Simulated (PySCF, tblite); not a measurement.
# C5H5O+: diradical character, part 3 of 4

tblite 0.8.0 and PySCF 2.14.0. Atoms count from 0. The steps go on from the part before.

### 14 Diradical character (C5H5O+ (triplet)): CASSCF and SC-NEVPT2/def2-SVP (2,2), geometry of multiplicity 3

Job settings and geometry (Å):

```
{"job": {"kind": "cas", "basis": "def2-SVP", "active": "natural", "max": 8, "thr": 0.006, "orbitals": "high"}, "charge": 1, "high_spin_multiplicity": 3}
C     -1.091490     0.899616     0.076035
C     -1.405114    -0.453430    -0.092716
C     -0.189270    -1.202425    -0.152582
C      0.888615    -0.271360    -0.015811
O      2.130074    -0.637917    -0.030274
C      0.327592     1.039283     0.127278
H     -1.806031     1.720074     0.156386
H     -2.408501    -0.875267    -0.167447
H     -0.076080    -2.280624    -0.278057
H      2.758361     0.095708     0.073345
H      0.882790     1.971582     0.252018
```

Level: CASSCF and SC-NEVPT2/def2-SVP spin states, gas phase.

What it wrote:

```text
start orbitals: natural orbitals of the high-spin HF determinant (converged)
active space: 2 electrons in 2 orbitals, 20 closed; orbitals optimised for multiplicities 3
macro   0  E = -266.5936613091  dE =  0.000e+00  |g| = 2.159e-02
macro   1  E = -266.5938233021  dE = -1.620e-04  |g| = 1.176e-02
macro   2  E = -266.5938842542  dE = -6.095e-05  |g| = 6.814e-03
macro   3  E = -266.5938958744  dE = -1.162e-05  |g| = 4.302e-03
macro   4  E = -266.5939017464  dE = -5.872e-06  |g| = 1.756e-03
macro   5  E = -266.5939030024  dE = -1.256e-06  |g| = 1.043e-03
macro   6  E = -266.5939035078  dE = -5.055e-07  |g| = 6.709e-04
macro   7  E = -266.5939036976  dE = -1.898e-07  |g| = 3.750e-04
macro   8  E = -266.5939037632  dE = -6.561e-08  |g| = 2.222e-04
CASSCF converged, mean energy = -266.5939037632
2S+1 = 3  root 0  E(CAS) = -266.59390376  E(NEVPT2) = -267.38536656  occupations 1.000 1.000
2S+1 = 1  root 0  E(CAS) = -266.55991229  E(NEVPT2) = -267.39455047  occupations 1.567 0.433
2S+1 = 1  root 1  E(CAS) = -266.52270737  E(NEVPT2) = -267.37631468  occupations 1.024 0.976
2S+1 = 1  root 2  E(CAS) = -266.47348789  E(NEVPT2) = -267.33224624  occupations 1.567 0.433
D(spin-spin) = 0.1153 cm-1, E/D = 0.006
D(spin-orbit) = 0.0000 cm-1, D(total) = 0.1153 cm-1, E/D = 0.006
```

Wall time 2.3 s (1 thread of Arm Neoverse V2, shared host); peak memory 0.46 GiB.

J and the spin gap of this run are not to be taken as properties: the orbitals were optimised for multiplicity 3 alone, so the other state lies too high.

### 15 Diradical character (C5H5O+ (triplet)): HF/def2-SVP, geometry of multiplicity 3

Settings changed since step 14:

```diff
@@ -1,2 +1,2 @@
-{"job": {"kind": "cas", "basis": "def2-SVP", "active": "natural", "max": 8, "thr": 0.006, "orbitals": "high"}, "charge": 1, "high_spin_multiplicity": 3}
+{"job": {"kind": "bs", "xc": "HF", "basis": "def2-SVP", "rks": true, "grid": 1}, "charge": 1, "high_spin_multiplicity": 3}
 C     -1.091490     0.899616     0.076035
```

With the program's defaults for keys left out, this is: HF/def2-SVP high-spin, broken-symmetry and restricted single points, gas phase.

What it wrote:

```text
high-spin state, multiplicity 3
final grid: 94112 points
cycle   1  E = -266.4563747372  dE =  1.930e+00  |g| = 4.818e-01  |ddm| = 2.490e+00
cycle   2  E = -266.5748641574  dE = -1.185e-01  |g| = 2.245e-01  |ddm| = 7.647e-01
cycle   3  E = -266.5971953397  dE = -2.233e-02  |g| = 6.461e-02  |ddm| = 2.795e-01
cycle   4  E = -266.5996182551  dE = -2.423e-03  |g| = 1.790e-02  |ddm| = 1.014e-01
cycle   5  E = -266.5999603549  dE = -3.421e-04  |g| = 8.413e-03  |ddm| = 2.814e-02
cycle   6  E = -266.6001653819  dE = -2.050e-04  |g| = 6.084e-03  |ddm| = 2.017e-02
cycle   7  E = -266.6003542713  dE = -1.889e-04  |g| = 3.064e-03  |ddm| = 2.966e-02
cycle   8  E = -266.6004084858  dE = -5.421e-05  |g| = 1.937e-03  |ddm| = 1.594e-02
cycle   9  E = -266.6004250959  dE = -1.661e-05  |g| = 1.068e-03  |ddm| = 8.834e-03
cycle  10  E = -266.6004319202  dE = -6.824e-06  |g| = 6.897e-04  |ddm| = 5.648e-03
cycle  11  E = -266.6004344854  dE = -2.565e-06  |g| = 4.802e-04  |ddm| = 3.157e-03
cycle  12  E = -266.6004362686  dE = -1.783e-06  |g| = 3.547e-04  |ddm| = 3.045e-03
cycle  13  E = -266.6004372076  dE = -9.390e-07  |g| = 2.770e-04  |ddm| = 1.998e-03
cycle  14  E = -266.6004379159  dE = -7.083e-07  |g| = 2.301e-04  |ddm| = 1.937e-03
cycle  15  E = -266.6004385620  dE = -6.460e-07  |g| = 1.579e-04  |ddm| = 2.228e-03
cycle  16  E = -266.6004389443  dE = -3.824e-07  |g| = 9.652e-05  |ddm| = 2.106e-03
cycle  17  E = -266.6004390751  dE = -1.308e-07  |g| = 5.390e-05  |ddm| = 1.389e-03
cycle  18  E = -266.6004390996  dE = -2.452e-08  |g| = 2.309e-05  |ddm| = 6.747e-04
cycle  19  E = -266.6004391018  dE = -2.159e-09  |g| = 1.444e-05  |ddm| = 1.232e-04
converged SCF energy = -266.6004391018

broken-symmetry state, M_S = 0, start: spins of the second site flipped
final grid: 43440 points
cycle   1  E = -266.5965154738  dE = -2.364e-02  |g| = 7.262e-02  |ddm| = 2.154e-01
cycle   2  E = -266.6067782916  dE = -1.026e-02  |g| = 4.862e-02  |ddm| = 1.271e-01
cycle   3  E = -266.6144609094  dE = -7.683e-03  |g| = 1.958e-02  |ddm| = 1.756e-01
cycle   4  E = -266.6151992968  dE = -7.384e-04  |g| = 7.363e-03  |ddm| = 6.107e-02
cycle   5  E = -266.6152806361  dE = -8.134e-05  |g| = 3.076e-03  |ddm| = 1.909e-02
cycle   6  E = -266.6153056372  dE = -2.500e-05  |g| = 1.516e-03  |ddm| = 1.267e-02
cycle   7  E = -266.6153115935  dE = -5.956e-06  |g| = 1.001e-03  |ddm| = 3.373e-03
cycle   8  E = -266.6153158278  dE = -4.234e-06  |g| = 7.723e-04  |ddm| = 3.226e-03
cycle   9  E = -266.6153200673  dE = -4.240e-06  |g| = 5.769e-04  |ddm| = 4.043e-03
cycle  10  E = -266.6153238694  dE = -3.802e-06  |g| = 3.012e-04  |ddm| = 5.745e-03
cycle  11  E = -266.6153249294  dE = -1.060e-06  |g| = 1.398e-04  |ddm| = 3.751e-03
cycle  12  E = -266.6153250493  dE = -1.199e-07  |g| = 4.854e-05  |ddm| = 1.296e-03
cycle  13  E = -266.6153250578  dE = -8.436e-09  |g| = 2.578e-05  |ddm| = 2.701e-04
converged SCF energy = -266.6153250578

<S^2> high spin = 2.0171, broken symmetry = 1.1414
E(HS) - E(BS) = 3267.09 cm-1
J_noodleman = -3267.09 cm-1
J_unprojected = -1633.54 cm-1
J_yamaguchi = -3731.11 cm-1

restricted closed-shell singlet
final grid: 43440 points
cycle   1  E = -266.5607893701  dE = -2.366e-02  |g| = 1.215e-01  |ddm| = 4.404e-01
cycle   2  E = -266.5654967728  dE = -4.707e-03  |g| = 6.679e-02  |ddm| = 1.621e-01
cycle   3  E = -266.5668411663  dE = -1.344e-03  |g| = 1.877e-02  |ddm| = 6.883e-02
cycle   4  E = -266.5672505914  dE = -4.094e-04  |g| = 1.091e-02  |ddm| = 4.396e-02
cycle   5  E = -266.5673728439  dE = -1.223e-04  |g| = 3.264e-03  |ddm| = 3.305e-02
cycle   6  E = -266.5673952668  dE = -2.242e-05  |g| = 2.711e-03  |ddm| = 1.198e-02
cycle   7  E = -266.5674076721  dE = -1.241e-05  |g| = 1.691e-03  |ddm| = 8.964e-03
cycle   8  E = -266.5674206403  dE = -1.297e-05  |g| = 1.220e-03  |ddm| = 1.093e-02
cycle   9  E = -266.5674333710  dE = -1.273e-05  |g| = 7.592e-04  |ddm| = 1.724e-02
cycle  10  E = -266.5674363573  dE = -2.986e-06  |g| = 2.779e-04  |ddm| = 1.084e-02
cycle  11  E = -266.5674365308  dE = -1.735e-07  |g| = 9.425e-05  |ddm| = 2.319e-03
cycle  12  E = -266.5674365406  dE = -9.803e-09  |g| = 4.474e-05  |ddm| = 4.504e-04
converged SCF energy = -266.5674365406
```

It took 2.6 s on 1 thread of Arm Neoverse V2, shared host; peak memory 0.46 GiB.

In short:

```
                                                                           quantity           value
                                                                      J (Yamaguchi)      -3731 cm⁻¹
                                                      low less high spin, projected  -21.5 kcal/mol
closed shell less high spin (no spin gap: the broken-symmetry state lies far lower)   20.7 kcal/mol
```

### 16 Diradical character (C5H5O+ (triplet)): B3LYP/def2-SVP, geometry of multiplicity 3

Settings changed since step 15:

```diff
@@ -1,2 +1,2 @@
-{"job": {"kind": "bs", "xc": "HF", "basis": "def2-SVP", "rks": true, "grid": 1}, "charge": 1, "high_spin_multiplicity": 3}
+{"job": {"kind": "bs", "xc": "B3LYP", "basis": "def2-SVP", "rks": true, "grid": 1}, "charge": 1, "high_spin_multiplicity": 3}
 C     -1.091490     0.899616     0.076035
```

Level: B3LYP/def2-SVP high-spin, broken-symmetry and restricted single points, gas phase.

What it wrote:

```text
high-spin state, multiplicity 3
final grid: 43440 points
cycle   1  E = -268.2070524120  dE = -2.531e-02  |g| = 9.452e-02  |ddm| = 8.558e-01
cycle   2  E = -268.2042477095  dE =  2.805e-03  |g| = 1.273e-01  |ddm| = 2.233e-01
cycle   3  E = -268.2115777669  dE = -7.330e-03  |g| = 2.383e-02  |ddm| = 1.285e-01
cycle   4  E = -268.2117943545  dE = -2.166e-04  |g| = 4.466e-03  |ddm| = 2.215e-02
cycle   5  E = -268.2118104718  dE = -1.612e-05  |g| = 2.956e-03  |ddm| = 1.028e-02
cycle   6  E = -268.2118176388  dE = -7.167e-06  |g| = 1.652e-03  |ddm| = 5.067e-03
cycle   7  E = -268.2118201263  dE = -2.488e-06  |g| = 4.513e-04  |ddm| = 3.267e-03
cycle   8  E = -268.2118203377  dE = -2.114e-07  |g| = 2.973e-04  |ddm| = 9.828e-04
cycle   9  E = -268.2118203983  dE = -6.060e-08  |g| = 9.952e-05  |ddm| = 5.020e-04
cycle  10  E = -268.2118204043  dE = -5.967e-09  |g| = 8.540e-05  |ddm| = 1.754e-04
converged SCF energy = -268.2118204043

broken-symmetry state, M_S = 0, start: spins of the second site flipped
final grid: 43440 points
cycle   1  E = -268.2095907406  dE = -9.662e-03  |g| = 7.008e-02  |ddm| = 2.687e-01
cycle   2  E = -268.2062906779  dE =  3.300e-03  |g| = 1.144e-01  |ddm| = 1.955e-01
cycle   3  E = -268.2127888592  dE = -6.498e-03  |g| = 2.012e-02  |ddm| = 1.346e-01
cycle   4  E = -268.2129662614  dE = -1.774e-04  |g| = 1.174e-02  |ddm| = 2.511e-02
cycle   5  E = -268.2130537504  dE = -8.749e-05  |g| = 1.660e-03  |ddm| = 1.805e-02
cycle   6  E = -268.2130559297  dE = -2.179e-06  |g| = 1.085e-03  |ddm| = 3.759e-03
cycle   7  E = -268.2130568646  dE = -9.349e-07  |g| = 3.658e-04  |ddm| = 1.664e-03
cycle   8  E = -268.2130574011  dE = -5.365e-07  |g| = 2.356e-04  |ddm| = 1.708e-03
cycle   9  E = -268.2130577148  dE = -3.137e-07  |g| = 1.743e-04  |ddm| = 1.394e-03
cycle  10  E = -268.2130579201  dE = -2.053e-07  |g| = 1.148e-04  |ddm| = 1.185e-03
cycle  11  E = -268.2130581432  dE = -2.231e-07  |g| = 8.056e-05  |ddm| = 2.166e-03
cycle  12  E = -268.2130581827  dE = -3.944e-08  |g| = 3.433e-05  |ddm| = 8.074e-04
cycle  13  E = -268.2130581934  dE = -1.074e-08  |g| = 1.876e-05  |ddm| = 4.824e-04
cycle  14  E = -268.2130581949  dE = -1.484e-09  |g| = 1.526e-05  |ddm| = 1.766e-04
converged SCF energy = -268.2130581949

<S^2> high spin = 2.0044, broken symmetry = 0.8629
E(HS) - E(BS) = 271.66 cm-1
J_noodleman = -271.66 cm-1
J_unprojected = -135.83 cm-1
J_yamaguchi = -237.98 cm-1

restricted closed-shell singlet
final grid: 43440 points
cycle   1  E = -268.1582439329  dE =  2.059e-02  |g| = 4.329e-01  |ddm| = 7.356e-01
cycle   2  E = -268.0649076745  dE =  9.334e-02  |g| = 7.937e-01  |ddm| = 1.044e+00
cycle   3  E = -268.1979393867  dE = -1.330e-01  |g| = 1.122e-01  |ddm| = 7.060e-01
cycle   4  E = -268.2006312817  dE = -2.692e-03  |g| = 6.766e-03  |ddm| = 9.244e-02
cycle   5  E = -268.2006046575  dE =  2.662e-05  |g| = 1.165e-02  |ddm| = 1.473e-02
cycle   6  E = -268.2006416868  dE = -3.703e-05  |g| = 1.959e-03  |ddm| = 1.211e-02
cycle   7  E = -268.2006428413  dE = -1.155e-06  |g| = 4.983e-04  |ddm| = 2.454e-03
cycle   8  E = -268.2006429220  dE = -8.067e-08  |g| = 1.028e-04  |ddm| = 6.467e-04
cycle   9  E = -268.2006429473  dE = -2.530e-08  |g| = 1.422e-04  |ddm| = 8.236e-04
cycle  10  E = -268.2006429518  dE = -4.504e-09  |g| = 9.680e-05  |ddm| = 1.128e-04
converged SCF energy = -268.2006429518
```

Wall time 11 s (1 thread of Arm Neoverse V2, shared host); peak memory 0.46 GiB.

Key values:

```
                                                                           quantity          value
                                                                      J (Yamaguchi)      -238 cm⁻¹
                                                      low less high spin, projected  -1.4 kcal/mol
closed shell less high spin (no spin gap: the broken-symmetry state lies far lower)   7.0 kcal/mol
```

### 17 Diradical character (C5H5O+ (triplet)): BHandHLYP/def2-SVP, geometry of multiplicity 3

Settings changed since step 16:

```diff
@@ -1,2 +1,2 @@
-{"job": {"kind": "bs", "xc": "B3LYP", "basis": "def2-SVP", "rks": true, "grid": 1}, "charge": 1, "high_spin_multiplicity": 3}
+{"job": {"kind": "bs", "xc": "BHandHLYP", "basis": "def2-SVP", "rks": true, "grid": 1}, "charge": 1, "high_spin_multiplicity": 3}
 C     -1.091490     0.899616     0.076035
```

With the program's defaults for keys left out, this is: BHandHLYP/def2-SVP high-spin, broken-symmetry and restricted single points, gas phase.

What it wrote:

```text
high-spin state, multiplicity 3
final grid: 43440 points
cycle   1  E = -268.0533523733  dE = -1.104e-02  |g| = 4.620e-02  |ddm| = 4.946e-01
cycle   2  E = -268.0541122090  dE = -7.598e-04  |g| = 3.308e-02  |ddm| = 9.219e-02
cycle   3  E = -268.0547086138  dE = -5.964e-04  |g| = 8.767e-03  |ddm| = 3.653e-02
cycle   4  E = -268.0547644852  dE = -5.587e-05  |g| = 3.735e-03  |ddm| = 1.162e-02
cycle   5  E = -268.0547951328  dE = -3.065e-05  |g| = 1.534e-03  |ddm| = 9.604e-03
cycle   6  E = -268.0548043378  dE = -9.205e-06  |g| = 9.103e-04  |ddm| = 6.399e-03
cycle   7  E = -268.0548059561  dE = -1.618e-06  |g| = 4.254e-04  |ddm| = 2.744e-03
cycle   8  E = -268.0548064216  dE = -4.655e-07  |g| = 2.437e-04  |ddm| = 1.130e-03
cycle   9  E = -268.0548066275  dE = -2.059e-07  |g| = 1.283e-04  |ddm| = 9.341e-04
cycle  10  E = -268.0548066998  dE = -7.234e-08  |g| = 7.251e-05  |ddm| = 5.610e-04
cycle  11  E = -268.0548067231  dE = -2.329e-08  |g| = 2.995e-05  |ddm| = 4.239e-04
cycle  12  E = -268.0548067256  dE = -2.438e-09  |g| = 2.625e-05  |ddm| = 8.869e-05
converged SCF energy = -268.0548067256

broken-symmetry state, M_S = 0, start: spins of the second site flipped
final grid: 43440 points
cycle   1  E = -268.0520539835  dE = -1.412e-02  |g| = 4.851e-02  |ddm| = 1.947e-01
cycle   2  E = -268.0558279123  dE = -3.774e-03  |g| = 2.841e-02  |ddm| = 1.078e-01
cycle   3  E = -268.0568857426  dE = -1.058e-03  |g| = 2.150e-02  |ddm| = 5.341e-02
cycle   4  E = -268.0575584952  dE = -6.728e-04  |g| = 7.052e-03  |ddm| = 5.993e-02
cycle   5  E = -268.0575938663  dE = -3.537e-05  |g| = 2.038e-03  |ddm| = 1.064e-02
cycle   6  E = -268.0576018682  dE = -8.002e-06  |g| = 7.940e-04  |ddm| = 5.962e-03
cycle   7  E = -268.0576035752  dE = -1.707e-06  |g| = 5.217e-04  |ddm| = 2.492e-03
cycle   8  E = -268.0576041888  dE = -6.136e-07  |g| = 1.736e-04  |ddm| = 1.722e-03
cycle   9  E = -268.0576043316  dE = -1.429e-07  |g| = 1.132e-04  |ddm| = 8.064e-04
cycle  10  E = -268.0576043762  dE = -4.456e-08  |g| = 4.658e-05  |ddm| = 5.280e-04
cycle  11  E = -268.0576043884  dE = -1.219e-08  |g| = 2.987e-05  |ddm| = 2.409e-04
cycle  12  E = -268.0576043963  dE = -7.873e-09  |g| = 2.413e-05  |ddm| = 1.837e-04
converged SCF energy = -268.0576043963

<S^2> high spin = 2.0076, broken symmetry = 0.9603
E(HS) - E(BS) = 614.02 cm-1
J_noodleman = -614.02 cm-1
J_unprojected = -307.01 cm-1
J_yamaguchi = -586.26 cm-1

restricted closed-shell singlet
final grid: 43440 points
cycle   1  E = -268.0211204826  dE = -5.818e-03  |g| = 2.613e-01  |ddm| = 5.660e-01
cycle   2  E = -268.0170225792  dE =  4.098e-03  |g| = 3.014e-01  |ddm| = 4.549e-01
cycle   3  E = -268.0361726754  dE = -1.915e-02  |g| = 4.082e-02  |ddm| = 2.582e-01
cycle   4  E = -268.0365640730  dE = -3.914e-04  |g| = 5.877e-03  |ddm| = 3.637e-02
cycle   5  E = -268.0365751772  dE = -1.110e-05  |g| = 4.163e-03  |ddm| = 1.181e-02
cycle   6  E = -268.0365832338  dE = -8.057e-06  |g| = 8.941e-04  |ddm| = 5.964e-03
cycle   7  E = -268.0365839988  dE = -7.650e-07  |g| = 3.559e-04  |ddm| = 2.762e-03
cycle   8  E = -268.0365842500  dE = -2.511e-07  |g| = 2.253e-04  |ddm| = 1.419e-03
cycle   9  E = -268.0365844510  dE = -2.011e-07  |g| = 1.552e-04  |ddm| = 1.582e-03
cycle  10  E = -268.0365845837  dE = -1.327e-07  |g| = 1.094e-04  |ddm| = 1.794e-03
cycle  11  E = -268.0365846157  dE = -3.199e-08  |g| = 4.764e-05  |ddm| = 1.301e-03
cycle  12  E = -268.0365846163  dE = -5.487e-10  |g| = 2.089e-05  |ddm| = 7.795e-05
converged SCF energy = -268.0365846163
```

Wall time 11 s (1 thread of Arm Neoverse V2, shared host); peak memory 0.46 GiB.

From this job:

```
                                                                           quantity          value
                                                                      J (Yamaguchi)      -586 cm⁻¹
                                                      low less high spin, projected  -3.4 kcal/mol
closed shell less high spin (no spin gap: the broken-symmetry state lies far lower)  11.4 kcal/mol
```

### 18 Diradical character (C5H5O+ (triplet)): BHandHLYP/def2-SVP in dimethylsulfoxide, geometry of multiplicity 3

Settings changed since step 17:

```diff
@@ -1,2 +1,2 @@
-{"job": {"kind": "bs", "xc": "BHandHLYP", "basis": "def2-SVP", "rks": true, "grid": 1}, "charge": 1, "high_spin_multiplicity": 3}
+{"job": {"kind": "bs", "xc": "BHandHLYP", "basis": "def2-SVP", "rks": true, "grid": 1, "solvent": "dimethylsulfoxide"}, "charge": 1, "high_spin_multiplicity": 3}
 C     -1.091490     0.899616     0.076035
```

Level: BHandHLYP/def2-SVP high-spin, broken-symmetry and restricted single points, IEF-PCM dimethylsulfoxide.

What it wrote:

```text
high-spin state, multiplicity 3
final grid: 43440 points
cycle   1  E = -268.0836531869  dE =  1.396e+00  |g| = 3.665e-01  |ddm| = 2.629e+00
cycle   2  E = -268.0934298009  dE = -9.777e-03  |g| = 3.783e-01  |ddm| = 7.006e-01
cycle   3  E = -268.1476964214  dE = -5.427e-02  |g| = 4.692e-02  |ddm| = 3.506e-01
cycle   4  E = -268.1486262780  dE = -9.299e-04  |g| = 1.490e-02  |ddm| = 6.131e-02
cycle   5  E = -268.1487571687  dE = -1.309e-04  |g| = 4.673e-03  |ddm| = 1.936e-02
cycle   6  E = -268.1487888640  dE = -3.170e-05  |g| = 2.895e-03  |ddm| = 8.099e-03
cycle   7  E = -268.1488048264  dE = -1.596e-05  |g| = 1.375e-03  |ddm| = 6.828e-03
cycle   8  E = -268.1488114146  dE = -6.588e-06  |g| = 5.264e-04  |ddm| = 5.727e-03
cycle   9  E = -268.1488121111  dE = -6.965e-07  |g| = 2.300e-04  |ddm| = 1.790e-03
cycle  10  E = -268.1488122173  dE = -1.062e-07  |g| = 1.253e-04  |ddm| = 6.108e-04
cycle  11  E = -268.1488122526  dE = -3.532e-08  |g| = 4.622e-05  |ddm| = 4.515e-04
cycle  12  E = -268.1488122553  dE = -2.672e-09  |g| = 2.628e-05  |ddm| = 8.910e-05
converged SCF energy = -268.1488122553

broken-symmetry state, M_S = 0, start: spins of the second site flipped
final grid: 43440 points
cycle   1  E = -268.1462793443  dE = -1.414e-02  |g| = 4.717e-02  |ddm| = 1.936e-01
cycle   2  E = -268.1501912312  dE = -3.912e-03  |g| = 2.507e-02  |ddm| = 1.012e-01
cycle   3  E = -268.1512845879  dE = -1.093e-03  |g| = 2.052e-02  |ddm| = 5.399e-02
cycle   4  E = -268.1519223396  dE = -6.378e-04  |g| = 5.498e-03  |ddm| = 5.907e-02
cycle   5  E = -268.1519481829  dE = -2.584e-05  |g| = 2.441e-03  |ddm| = 8.391e-03
cycle   6  E = -268.1519608303  dE = -1.265e-05  |g| = 1.081e-03  |ddm| = 7.121e-03
cycle   7  E = -268.1519653784  dE = -4.548e-06  |g| = 6.223e-04  |ddm| = 4.124e-03
cycle   8  E = -268.1519681680  dE = -2.790e-06  |g| = 3.847e-04  |ddm| = 3.870e-03
cycle   9  E = -268.1519698931  dE = -1.725e-06  |g| = 2.858e-04  |ddm| = 3.368e-03
cycle  10  E = -268.1519708431  dE = -9.500e-07  |g| = 2.341e-04  |ddm| = 2.812e-03
cycle  11  E = -268.1519714560  dE = -6.129e-07  |g| = 1.260e-04  |ddm| = 2.549e-03
cycle  12  E = -268.1519716901  dE = -2.342e-07  |g| = 5.538e-05  |ddm| = 1.945e-03
cycle  13  E = -268.1519717276  dE = -3.749e-08  |g| = 2.399e-05  |ddm| = 9.939e-04
cycle  14  E = -268.1519717286  dE = -1.021e-09  |g| = 9.581e-06  |ddm| = 1.174e-04
converged SCF energy = -268.1519717286

<S^2> high spin = 2.0075, broken symmetry = 0.9584
E(HS) - E(BS) = 693.42 cm-1
J_noodleman = -693.42 cm-1
J_unprojected = -346.71 cm-1
J_yamaguchi = -660.98 cm-1

restricted closed-shell singlet
final grid: 43440 points
cycle   1  E = -268.1191209832  dE = -6.623e-03  |g| = 2.369e-01  |ddm| = 4.846e-01
cycle   2  E = -268.1174091465  dE =  1.712e-03  |g| = 2.588e-01  |ddm| = 3.799e-01
cycle   3  E = -268.1316189950  dE = -1.421e-02  |g| = 3.429e-02  |ddm| = 2.097e-01
cycle   4  E = -268.1318958709  dE = -2.769e-04  |g| = 3.508e-03  |ddm| = 2.836e-02
cycle   5  E = -268.1319092691  dE = -1.340e-05  |g| = 1.992e-03  |ddm| = 1.217e-02
cycle   6  E = -268.1319108071  dE = -1.538e-06  |g| = 9.308e-04  |ddm| = 2.538e-03
cycle   7  E = -268.1319112468  dE = -4.398e-07  |g| = 2.262e-04  |ddm| = 1.883e-03
cycle   8  E = -268.1319113534  dE = -1.066e-07  |g| = 1.419e-04  |ddm| = 9.332e-04
cycle   9  E = -268.1319114227  dE = -6.931e-08  |g| = 9.823e-05  |ddm| = 8.361e-04
cycle  10  E = -268.1319114774  dE = -5.469e-08  |g| = 7.093e-05  |ddm| = 1.046e-03
cycle  11  E = -268.1319114960  dE = -1.862e-08  |g| = 3.348e-05  |ddm| = 1.028e-03
cycle  12  E = -268.1319114962  dE = -2.184e-10  |g| = 9.918e-06  |ddm| = 6.161e-05
converged SCF energy = -268.1319114962
```

It took 13 s on 1 thread of Arm Neoverse V2, shared host; peak memory 0.53 GiB.

Key values:

```
                                                                           quantity          value
                                                                      J (Yamaguchi)      -661 cm⁻¹
                                                      low less high spin, projected  -3.8 kcal/mol
closed shell less high spin (no spin gap: the broken-symmetry state lies far lower)  10.6 kcal/mol
```

(Part 3 of 4 ends here.)
